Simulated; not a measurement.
in.yaml

```yaml
crystal:
  periodic: [false, false, false]
  atoms:
    - {symbol: Si, position_ang: [0.000000, 0.139300, 1.693106]}
    - {symbol: As, position_ang: [0.000000, -0.062043, -0.642439]}
    - {symbol: H, position_ang: [0.000000, -1.165176, 2.425283]}
    - {symbol: H, position_ang: [1.102624, 0.947723, -0.924517]}
    - {symbol: H, position_ang: [-1.102625, 0.947723, -0.924517]}
basis:
  gaussian: {orbitals: def2-mTZVP}
magnetization: {spin_polarized: false, initial_magnetization: 4}
hamiltonian: {xc: hf}
accuracy: high
output: {orbitals: {seedname: orbitals}}
```

```sh
$ dft run in.yaml --threads 1 --pin off --events-out ev --progress --plain --max-ram 2393MiB
```

The program prints:

```
1184 factors; integrals over basis functions are off by at most 4.7e-9 eV
mean field evaluation 1: about -68695.7010 eV, gradient 1.1e1 eV
mean field evaluation 2: about -68695.7091 eV, gradient 1.1e1 eV
mean field evaluation 4: about -68697.1596 eV, gradient 2.8e0 eV
mean field evaluation 8: about -68697.4789 eV, gradient 5.3e-1 eV
mean field evaluation 16: about -68697.5050 eV, gradient 3.4e-7 eV
mean field evaluation 32: about -68697.6072 eV, gradient 2.8e-3 eV
mean field evaluation 64: about -68696.5230 eV, gradient 5.1e0 eV
mean field evaluation 96: about -68696.1980 eV, gradient 4.2e0 eV
mean field evaluation 128: about -68697.3106 eV, gradient 3.0e0 eV
mean field evaluation 160: about -68697.2230 eV, gradient 1.2e0 eV
mean field -68697.60579751 eV, -2524.5904481489 hartree, gradient 2.4e-8 eV, S^2 6.000000; 2 other end points of the search recorded, 0 dependent functions left out
reference -68697.60579751 eV, -2524.5904481489 hartree; 27, 23 occupied and 40, 44 virtual orbitals, 1184 factors
Total energy: -68697.60579751 eV, -2524.5904481489 hartree
```

Ran on 1 thread of Intel Xeon, shared host: 19 s wall, 0.28 GiB peak host memory.
